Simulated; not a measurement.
Reaction (cleavage of the P–B bond): `CBP` + `N=CF` → `F/C=N/P` + `BC`

Calculated with an electronic-structure code (gas phase, PBE0-D4/def2-TZVP geometries, no zero-point term in ΔE). CCSD(T)/CBS is the MP2 limit (def2-TZVPP, def2-QZVPP) plus CCSD(T) − MP2 in def2-TZVPP, frozen cores. This one scheme is used for every species. Functionals use def2-TZVPP. B3LYP here is the variant with VWN-RPA as its local correlation; programs differ in this. HSE06 is defined as in plane-wave codes. Each species was taken in one conformer, which may not be the lowest.

```
             level  ΔE (kJ/mol)  difference from CCSD(T)/CBS
       LDA (SPW92)         74.4                         12.7
            PBE-D4         70.3                          8.6
         revPBE-D4         67.5                          5.8
           BLYP-D4         58.6                         -3.1
            B97M-V         69.2                          7.5
           PBE0-D4         67.8                          6.1
        r2SCANh-D4         67.0                          5.3
        r2SCAN0-D4         65.7                          4.0
          HSE06-D4         67.8                          6.1
          BHLYP-D4         54.2                         -7.5
           ωB97X-V         57.6                         -4.1
           ωB97M-V         56.1                         -5.6
            B2PLYP         57.1                         -4.6
          PBE-QIDH         63.2                          1.5
               PBE         69.9                          8.2
            revPBE         68.3                          6.6
              BLYP         58.0                         -3.7
            r2SCAN         67.6                          5.9
             B3LYP         57.2                         -4.5
           r2SCAN0         65.5                          3.8
             HSE06         67.3                          5.6
             BHLYP         53.2                         -8.5
         CAM-B3LYP         55.1                         -6.6
           LC-ωPBE         62.8                          1.1
RPA@PBE/def2-TZVPP         55.4                         -6.3
       HF/def2-SVP         57.1                         -4.6
      MP2/def2-SVP         70.9                          9.2
     CCSD/def2-SVP         71.7                         10.0
  CCSD(T)/def2-SVP         72.8                         11.1
     HF/def2-TZVPP         43.8                        -17.9
    MP2/def2-TZVPP         58.2                         -3.5
SCS-MP2/def2-TZVPP         52.3                         -9.4
   CCSD/def2-TZVPP         59.8                         -1.9
CCSD(T)/def2-TZVPP         61.4                         -0.3
     HF/def2-QZVPP         42.8                        -18.9
    MP2/def2-QZVPP         58.0                         -3.7
SCS-MP2/def2-QZVPP         52.4                         -9.3
      HF/CBS(def2)         42.7                        -19.0
     MP2/CBS(def2)         58.5                         -3.2
    CCSD/CBS(def2)         60.0                         -1.7
       CCSD(T)/CBS         61.7                            0
```

**Question.** What do rigid-rotor, harmonic-oscillator terms from PBE0-D4/def2-TZVP frequencies (298.15 K, 1 bar) make of the CCSD(T)/CBS value? (An estimate is asked.)

**Answer.** The program gave: ΔZPE = -7.4 kJ/mol, ΔH = +55.5 kJ/mol, ΔS = 2 J/(mol·K), ΔG = +54.8 kJ/mol.

Largest T1 diagnostic among the species: 0.015.

At CCSD(T), def2-SVP lies +11.1 kJ/mol from the extrapolated value and def2-TZVPP −0.3 kJ/mol. Leaving LDA and LC-ωPBE aside and taking each functional with its dispersion term where it has one, the values spread over 16.1 kJ/mol, from BHLYP-D4 to PBE-D4. LDA lies +4.6 kJ/mol from PBE without D4.

CCSD(T)/CBS has its own doubt, a few kJ/mol and more with outer-core shells, so smaller differences from it don't rank the levels.

Wall times of runs on species here (5 to 9 atoms): CCSD(T)/def2-SVP single point (4 runs), 0.4 to 1.4 s each on 2 threads; PBE-D4/def2-TZVPP single point (4 runs), 0.8 to 2.5 s each on 2 threads; BLYP-D4/def2-TZVPP single point (4 runs), 0.65 to 2.4 s each on 2 threads; wB97X-V/def2-TZVPP single point (4 runs), 2.4 to 5.5 s each on 2 threads; PBE0-D4/def2-TZVP relaxation (4 runs), 7 to 19 s each on 2 threads; CCSD(T)/def2-QZVPP single point (2 runs), 6.5 s to 5.7 min each on 2 threads, plus one NVIDIA H100 GPU for one of the runs. They ran on various Arm Neoverse and Intel Xeon processors (where recorded). Some hosts and some GPUs were shared, and the program was a development build.
